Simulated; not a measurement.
Stretching the B1–F2 bond in BF (multiplicity 1 held). Energies count from the point at 1.265 Å.


Signs of static correlation in cc-pVTZ, with CASSCF(10,8), from runs.

```json
[
 {"R (Å)": "1.012", "T1 of restricted CCSD": "0.011", "⟨S²⟩ of UHF": "0.000", "largest double amplitude of restricted CCSD": "0.069", "weight of the CASSCF reference in MRCISD": "0.950", "CASSCF natural occupations": "2.00 2.00 1.99 1.98 1.98 0.02 0.02 0.01"},
 {"R (Å)": "1.138", "T1 of restricted CCSD": "0.013", "⟨S²⟩ of UHF": "0.000", "largest double amplitude of restricted CCSD": "0.084", "weight of the CASSCF reference in MRCISD": "0.948", "CASSCF natural occupations": "2.00 2.00 1.99 1.98 1.98 0.02 0.02 0.01"},
 {"R (Å)": "1.265", "T1 of restricted CCSD": "0.016", "⟨S²⟩ of UHF": "0.000", "largest double amplitude of restricted CCSD": "0.097", "weight of the CASSCF reference in MRCISD": "0.945", "CASSCF natural occupations": "2.00 2.00 1.98 1.98 1.98 0.02 0.02 0.02"},
 {"R (Å)": "1.391", "T1 of restricted CCSD": "0.018", "⟨S²⟩ of UHF": "0.000", "largest double amplitude of restricted CCSD": "0.106", "weight of the CASSCF reference in MRCISD": "0.943", "CASSCF natural occupations": "2.00 2.00 1.98 1.98 1.98 0.02 0.02 0.02"},
 {"R (Å)": "1.518", "T1 of restricted CCSD": "0.021", "⟨S²⟩ of UHF": "0.046", "largest double amplitude of restricted CCSD": "0.111", "weight of the CASSCF reference in MRCISD": "0.940", "CASSCF natural occupations": "2.00 2.00 1.98 1.98 1.97 0.03 0.02 0.02"},
 {"R (Å)": "1.708", "T1 of restricted CCSD": "0.025", "⟨S²⟩ of UHF": "0.087", "largest double amplitude of restricted CCSD": "0.107", "weight of the CASSCF reference in MRCISD": "0.937", "CASSCF natural occupations": "2.00 2.00 1.98 1.98 1.97 0.03 0.02 0.02"},
 {"R (Å)": "1.897", "T1 of restricted CCSD": "0.029", "⟨S²⟩ of UHF": "0.081", "largest double amplitude of restricted CCSD": "0.086", "weight of the CASSCF reference in MRCISD": "0.934", "CASSCF natural occupations": "2.00 2.00 1.98 1.98 1.96 0.04 0.02 0.02"},
 {"R (Å)": "2.214", "T1 of restricted CCSD": "0.037", "⟨S²⟩ of UHF": "0.368", "largest double amplitude of restricted CCSD": "0.109", "weight of the CASSCF reference in MRCISD": "0.930", "CASSCF natural occupations": "2.00 2.00 1.98 1.98 1.96 0.05 0.02 0.02"},
 {"R (Å)": "2.530", "T1 of restricted CCSD": "0.051", "⟨S²⟩ of UHF": "0.851", "largest double amplitude of restricted CCSD": "0.137", "weight of the CASSCF reference in MRCISD": "0.927", "CASSCF natural occupations": "2.00 2.00 1.98 1.98 1.94 0.06 0.02 0.02"},
 {"R (Å)": "2.909", "T1 of restricted CCSD": "0.080", "⟨S²⟩ of UHF": "0.966", "largest double amplitude of restricted CCSD": "[?]", "weight of the CASSCF reference in MRCISD": "0.927", "CASSCF natural occupations": "2.00 2.00 1.98 1.98 1.78 0.22 0.02 0.02"},
 {"R (Å)": "3.415", "T1 of restricted CCSD": "0.155", "⟨S²⟩ of UHF": "1.003", "largest double amplitude of restricted CCSD": "0.439", "weight of the CASSCF reference in MRCISD": "0.928", "CASSCF natural occupations": "2.00 2.00 1.99 1.99 1.38 0.62 0.01 0.01"},
 {"R (Å)": "4.048", "T1 of restricted CCSD": "[?]", "⟨S²⟩ of UHF": "1.012", "largest double amplitude of restricted CCSD": "1.069", "weight of the CASSCF reference in MRCISD": "0.928", "CASSCF natural occupations": "2.00 2.00 1.99 1.99 1.14 0.86 0.01 0.01"},
 {"R (Å)": "5.060", "T1 of restricted CCSD": "0.374", "⟨S²⟩ of UHF": "1.014", "largest double amplitude of restricted CCSD": "1.873", "weight of the CASSCF reference in MRCISD": "0.929", "CASSCF natural occupations": "2.00 2.00 1.99 1.99 1.03 0.97 0.01 0.01"}
]
```

### Question
Fill in the missing entries.

### Answer

- 2.909, largest double amplitude of restricted CCSD: 0.204
- 4.048, T1 of restricted CCSD: 0.278

Doubts at one or more of the structures used: a restricted determinant that unrestricted orbitals would lower (R-CCSD(T)/cc-pVTZ); T1 above 0.05 (R-CCSD(T)/cc-pVTZ, U-CCSD(T)/cc-pVTZ); other coupled-cluster roots lie near (R-CCSD(T)/cc-pVTZ); a spin-contaminated determinant (U-CCSD(T)/cc-pVTZ); the program's own flag: other amplitudes (U-CCSD(T)/cc-pVTZ).
